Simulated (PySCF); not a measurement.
# [B2H4]− (SMILES B[BH2-]): levels of theory compared

We compute a comparison of 6 runs (U-wB97X-V/STO-6G, UB2PLYP/STO-6G, UM06-2X/STO-6G, UPBE/STO-6G, UPBE0/STO-6G, USVWN5/STO-6G) of [B2H4]−. Input form: a Python script.

The results are computed with PySCF 2.14.0.

## Step 1: The structure to begin with

[B2H4]−: 6 atoms, total charge -1, spin state doublet. As SMILES, `B[BH2-]`. The B1–H4 distance was set to 3.442 Å, away from the relaxed value. At this shape the atoms don't form one bonded unit as the SMILES string has it.

Bond lengths: B1–B2 1.583 Å, B1–H3 1.228 Å, B2–H5 1.229 Å, B2–H6 1.228 Å. Angles: B1–B2–H5 124.8°, B1–B2–H6 125.3°, B2–B1–H3 125.2°, H5–B2–H6 109.9°.

## Step 2: The energy at U-wB97X-V/STO-6G (run 1)

Contents of calc.py:

```python
from pyscf import gto, dft

mol = gto.M(
    atom='''
B     -0.354501     0.513773     1.766371
B     -0.013631     2.058873     1.819001
H     -0.763391    -0.153677     2.712681
H     -0.069910    -1.485390    -1.020680
H      0.392749     2.720643     0.866281
H     -0.106061     2.771643     2.814701
''',
    spin=1,
    max_memory=1860,
    verbose=3,
    charge=-1,
    basis='sto-6g',
)

mf = dft.UKS(mol)
mf.xc = 'wb97x-v'
mf.nlcgrids.level = 1
mf.grids.level = 5
mf.conv_tol = 1e-10
mf.kernel()
if not mf.converged:
    mf = mf.newton().run(mf.mo_coeff, mf.mo_occ)

e_tot = mf.e_tot
print('Final energy', e_tot)
```

The run is started by

```bash
$ OMP_NUM_THREADS=1 python calc.py
```

The log of the run:

```text
WARN: HOMO -0.0609884517429421 >= LUMO -0.0609884517429419

converged SCF energy = -51.5100379898715  <S^2> = 0.75258732  2S+1 = 2.0025857
Final energy -51.51003798987154
```

Run time: 42 s. Hardware: 1 thread of Arm Neoverse V1, shared host; peak memory 0.19 GiB.

## Step 3: The energy at UB2PLYP/STO-6G (run 2)

Contents of mol.xyz:

```xyz
6
B2H4
B     -0.354501     0.513773     1.766371
B     -0.013631     2.058873     1.819001
H     -0.763391    -0.153677     2.712681
H     -0.069910    -1.485390    -1.020680
H      0.392749     2.720643     0.866281
H     -0.106061     2.771643     2.814701
```

Contents of job.py:

```python
from pyscf import gto, dft, mp

system = gto.M(
    atom='mol.xyz',
    basis='sto-6g',
    verbose=4,
    spin=1,
    max_memory=1860,
    charge=-1,
)

mf = dft.UKS(system)
mf.xc = '0.53*HF + 0.47*B88, 0.73*LYP'
mf.conv_tol = 1e-10
mf.grids.level = 5
mf.kernel()
if not mf.converged:
    mf = mf.newton().run(mf.mo_coeff, mf.mo_occ)

pt = mp.MP2(mf, frozen=2).run()
e_final = mf.e_tot + 0.27 * pt.e_corr
print('PT2 part  %.8f' % (0.27 * pt.e_corr))
print('E = %.10f Eh' % e_final)
```

The run is started by

```bash
$ OMP_NUM_THREADS=1 python job.py
```

The log of the run:

```text
PySCF version 2.14.0

[... 162 lines left out ...]
converged SCF energy = -51.382932883319  <S^2> = 0.75371395  2S+1 = 2.0037105
[... 1 line left out ...]
******** <class 'pyscf.mp.ump2.UMP2'> ********
nocc = (np.int64(6), np.int64(5)), nmo = (12, 12)
frozen orbitals 2
E(UMP2) = -51.634028449022  E_corr = -0.25109556570301
E(SCS-UMP2) = -51.6700886158984  E_corr = -0.287155732579392
E_corr(same-spin) = -0.0163372456894838
E_corr(oppo-spin) = -0.234758320013526
PT2 part  -0.06779580
E = -51.4507286861 Eh
```

Run time: 8.7 s. Hardware: 1 thread of Arm Neoverse V1, shared host; peak memory 0.18 GiB.

Runs 3 to 4 aren't shown in full; the table further down has their settings and results.

## Step 4: The energy at UPBE0/STO-6G (run 5)

Contents of run.py:

```python
from pyscf import gto, dft

system = gto.M(
    atom='''
B     -0.354501     0.513773     1.766371
B     -0.013631     2.058873     1.819001
H     -0.763391    -0.153677     2.712681
H     -0.069910    -1.485390    -1.020680
H      0.392749     2.720643     0.866281
H     -0.106061     2.771643     2.814701
''',
    verbose=4,
    spin=1,
    basis='sto-6g',
    max_memory=1860,
    charge=-1,
)

ks = dft.UKS(system)
ks.xc = 'pbe0'
ks.grids.level = 5
ks.conv_tol = 1e-10
ks.kernel()
if not ks.converged:
    ks = ks.newton().run(ks.mo_coeff, ks.mo_occ)

energy = ks.e_tot
print(f'total energy: {energy:.8f} hartree')
```

The run is started by

```bash
$ OMP_NUM_THREADS=1 python run.py
```

The log of the run:

```text
PySCF version 2.14.0

[... 143 lines left out ...]
converged SCF energy = -51.4999893752444  <S^2> = 1.7521421  2S+1 = 2.8299414
total energy: -51.49998938 hartree
```

It took 7.2 s on 1 thread of Arm Neoverse V1, shared host; peak memory 0.18 GiB.

## Step 5: The energy at USVWN5/STO-6G (run 6)

mol.xyz is that of step 3.

Contents of calc.py:

```python
from pyscf import gto, dft

molecule = gto.M(
    atom='mol.xyz',
    verbose=4,
    basis='sto-6g',
    charge=-1,
    spin=1,
    max_memory=1860,
)

mf = dft.UKS(molecule, xc='svwn')
mf.conv_tol = 1e-10
mf.grids.level = 5
mf.kernel()
if not mf.converged:
    mf = mf.newton().run(mf.mo_coeff, mf.mo_occ)

etot = mf.e_tot
print(f'total energy: {etot:.8f} hartree')
```

The run is started by

```bash
$ OMP_NUM_THREADS=1 python calc.py
```

The log of the run:

```text
PySCF version 2.14.0

[... 218 lines left out ...]
converged SCF energy = -50.9458319105935  <S^2> = 1.2347199  2S+1 = 2.4369817
total energy: -50.94583191 hartree
```

It took 8.1 s on 1 thread of Arm Neoverse V1, shared host; peak memory 0.14 GiB.

## Step 6: Overview of the runs

| run | level | nlc grid | frozen core orbitals | energy (Eh) | HOMO energy (eV) | LUMO energy (eV) | ⟨S²⟩ | wall time |
| --- | --- | --- | --- | --- | --- | --- | --- | --- |
| 1 | U-wB97X-V/STO-6G | 1 | – | -51.510038 | 3.51 | 8.52 | 0.753 | 42 s |
| 2 | UB2PLYP/STO-6G | – | 2 | -51.450729 | 4.81 | 7.74 | 0.754 | 8.7 s |
| 3 | UM06-2X/STO-6G | – | – | -51.498157 | 4.54 | 7.28 | 0.758 | 9.9 s |
| 4 | UPBE/STO-6G | – | – | -51.513787 | 5.47 | 6.20 | 1.446 | 9.3 s |
| 5 | UPBE0/STO-6G | – | – | -51.499989 | 5.82 | 9.22 | 1.752 | 7.2 s |
| 6 | USVWN5/STO-6G | – | – | -50.945832 | 5.75 | 6.04 | 1.235 | 8.1 s |

## Step 7: Results

| quantity | value |
| --- | --- |
| run 6: total energy | -50.94583 Eh |
| run 6: HOMO energy (highest over α and β) | 5.75 eV |
| run 6: LUMO energy (lowest over α and β) | 6.04 eV |
| run 6: ⟨S²⟩ | 1.235 |

Totals of different functionals can't be ranked against each other. In runs 1, 2, 3, 4, 5, 6 the HOMO lies above zero, so the outermost electron may be held by the basis alone. In runs 1, 2, 3, 4, 5, 6 the basis is minimal, so dipoles, gaps and forces are rough. Spin contamination of the reference: run 5 ⟨S²⟩ = 1.75, run 4 ⟨S²⟩ = 1.45, run 6 ⟨S²⟩ = 1.23. Values this far off mean a mixture of spin states, so those rows aren't the state named. All runs together took 86 s, the longest 42 s.
